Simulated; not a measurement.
Job for the program: R-B97M-V/def2-TZVPPD on H2O (SMILES O) with ghost functions. Files ending in .json are basis or fitting sets from the Basis Set Exchange.

Input:
```yaml
crystal:
  periodic: [false, false, false]
  atoms:
    - {symbol: O, position_ang: [-0.71713349, 0.58540542, 0.45083050]}
    - {symbol: H, position_ang: [-0.62531740, -0.06651684, 1.16799908]}
    - {symbol: H, position_ang: [-0.58808702, 0.09518473, -0.36621523]}
basis:
  gaussian:
    orbitals: def2-TZVPPD.json
    ghost_atoms:
      - {symbol: C, position_ang: [0.31886774, 1.27053332, 3.54200939]}
      - {symbol: C, position_ang: [0.15799575, -0.21876504, 3.71036387]}
      - {symbol: C, position_ang: [0.51551832, -0.79577064, 5.05719543]}
      - {symbol: O, position_ang: [-0.24580143, -0.93181672, 2.81311604]}
      - {symbol: H, position_ang: [1.26383674, 1.60760669, 3.97264691]}
      - {symbol: H, position_ang: [0.25121249, 1.55384947, 2.49420682]}
      - {symbol: H, position_ang: [-0.47913419, 1.77138903, 4.09851256]}
      - {symbol: H, position_ang: [0.21181326, -1.83816141, 5.11534317]}
      - {symbol: H, position_ang: [1.59701468, -0.72412217, 5.20290613]}
      - {symbol: H, position_ang: [0.04952004, -0.21947195, 5.85938163]}
hamiltonian:
  xc: {name: B97M-V}
scf: {lower_state_search: off}
```

The log:

```
WARN dft: RAYON_NUM_THREADS=2 ignored (pool sized by the plan → 2); use --threads N
Functional definition: B97M-V
these checks for a lower state are left out or cut short: stability, starts, cluster_reference, orbital_swaps, neighbouring_geometries, increment
integrals: 0.27 GiB planned
1264 factors; their error is unknown
mean field: 2.20 GiB planned
mean field evaluation 1: about -2075.4097 eV, gradient 5.3e1 eV
mean field evaluation 2: about -2060.4987 eV, gradient 1.0e2 eV
mean field evaluation 4: about -2080.0093 eV, gradient 7.8e-1 eV
mean field evaluation 8: about -2080.0067 eV, gradient 2.3e-1 eV
mean field evaluation 16: about -2080.0068 eV, gradient 5.1e-6 eV
mean field -2080.00676277 eV, -76.4388386526 hartree, gradient 5.1e-6 eV, S^2 0.000000; 0 other end points of the search recorded, 0 dependent functions left out
reference -2080.00681818 eV, -76.4388406890 hartree; 5, 5 occupied and 322, 322 virtual orbitals, 1264 factors
Total energy: -2080.00681818 eV, -76.4388406890 hartree
Checks for a lower state left out: stability, starts, cluster_reference, orbital_swaps, neighbouring_geometries, increment
```

The run converged.

Cost: very roughly 8 core-seconds.
